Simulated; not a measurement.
Bulk modulus B0 (GPa) of a set of cubic elemental solids other than molecular ones (25 solids), computed with PBE (plane waves, PAW) and with r²SCAN0 (PAW). The set holds measured phases with no doubt noted on the run or the magnetic state but for the caveats below. 1 more of the class have both values but aren't in it, for one of these reasons: built or high-temperature cells, doubts on the run or the magnetic state, unlike cells, values of zero, layered or molecular crystals. Solids without a value at one level (not run, failed, or a magnetic order lost), or held back for tests, aren't counted.

All rows, in order of the shift (worked out from unrounded values):

```json
[
 {"solid": "bcc Li", "PBE": "13.9", "r²SCAN0": "12.7", "shift (%)": "-8.9"},
 {"solid": "bcc Rb", "PBE": "2.78", "r²SCAN0": "2.63", "shift (%)": "-5.4"},
 {"solid": "bcc K", "PBE": "3.58", "r²SCAN0": "3.41", "shift (%)": "-4.9"},
 {"solid": "bcc Na", "PBE": "7.77", "r²SCAN0": "7.47", "shift (%)": "-3.9"},
 {"solid": "bcc Cs", "PBE": "1.96", "r²SCAN0": "1.89", "shift (%)": "-3.6"},
 {"solid": "fcc Ag", "PBE": "91.5", "r²SCAN0": "90.7", "shift (%)": "-0.8"},
 {"solid": "fcc Ni", "PBE": "197", "r²SCAN0": "198", "shift (%)": "+0.1"},
 {"solid": "bcc Ta", "PBE": "194", "r²SCAN0": "195", "shift (%)": "+0.2"},
 {"solid": "fcc Cu", "PBE": "141", "r²SCAN0": "142", "shift (%)": "+0.9"},
 {"solid": "fcc Ca", "PBE": "17.4", "r²SCAN0": "18.0", "shift (%)": "+4.0"},
 {"solid": "fcc Pd", "PBE": "168", "r²SCAN0": "182", "shift (%)": "+8.7"},
 {"solid": "fcc Sr", "PBE": "11.6", "r²SCAN0": "12.6", "shift (%)": "+8.9"},
 {"solid": "fcc Au", "PBE": "139", "r²SCAN0": "153", "shift (%)": "+9.8"},
 {"solid": "diamond", "PBE": "433", "r²SCAN0": "479", "shift (%)": "+10.6"},
 {"solid": "fcc Pt", "PBE": "248", "r²SCAN0": "282", "shift (%)": "+13.5"},
 {"solid": "bcc W", "PBE": "303", "r²SCAN0": "345", "shift (%)": "+14.0"},
 {"solid": "bcc V", "PBE": "182", "r²SCAN0": "211", "shift (%)": "+15.6"},
 {"solid": "bcc Mo", "PBE": "259", "r²SCAN0": "300", "shift (%)": "+15.9"},
 {"solid": "diamond-structure Si", "PBE": "88.7", "r²SCAN0": "103", "shift (%)": "+16.4"},
 {"solid": "fcc Pb", "PBE": "39.2", "r²SCAN0": "45.7", "shift (%)": "+16.6"},
 {"solid": "fcc Ir", "PBE": "347", "r²SCAN0": "417", "shift (%)": "+20"},
 {"solid": "fcc Rh", "PBE": "257", "r²SCAN0": "309", "shift (%)": "+20"},
 {"solid": "fcc Al", "PBE": "76.9", "r²SCAN0": "95.0", "shift (%)": "+24"},
 {"solid": "diamond-structure Ge", "PBE": "59.0", "r²SCAN0": "80.3", "shift (%)": "+36"},
 {"solid": "grey tin (α-Sn)", "PBE": "35.1", "r²SCAN0": "48.4", "shift (%)": "+38"}
]
```

The shift from PBE to r²SCAN0 has a median of +9.8 %, and eight in ten lie between -4.5 % and +22 %; r²SCAN0 is the larger in 19 and the smaller in 6 of 25. Each level is at its own cell, so the shift holds the change of volume too.

The program's runs of these crystals have no spin polarisation, but for fcc Ni. Meta-GGAs and exact exchange favour moments, which can bear on fcc Pd, bcc V, fcc Pt, fcc Rh, fcc Ni.

Density-functional runs with spin start from parallel moments for fcc Ni.

Spin–orbit coupling is left out, also for the solids with elements from indium on (bcc Ta, fcc Pt, grey tin (α-Sn), bcc W, fcc Ir, bcc Cs, fcc Pb, fcc Au); its size isn't shown.

Exact exchange on metals is sensitive to the k mesh, and the r²SCAN0 runs use coarser meshes than PBE (14×14×14 against 24×24×24 for bcc Ta, fcc Pd and fcc Pt). Their energy–volume curves are noisy for bcc Ta and fcc Pt: for Ta the fit of energies gives an unphysical pressure derivative of B0 (-1.7, against 3.6 from the pressures), and for Pt B0 is 282 GPa from energies but 287 GPa from pressures. So Ta's near-zero shift is uncertain, and Pt's is good to a few per cent at best.

Each level is taken at its own relaxed cell. Caveats: the gap of the solid is closed in this run (PBE: diamond-structure Ge). The program's density-functional and Hartree–Fock values are scalar-relativistic unless marked +SOC, with PAW data made under PBE.
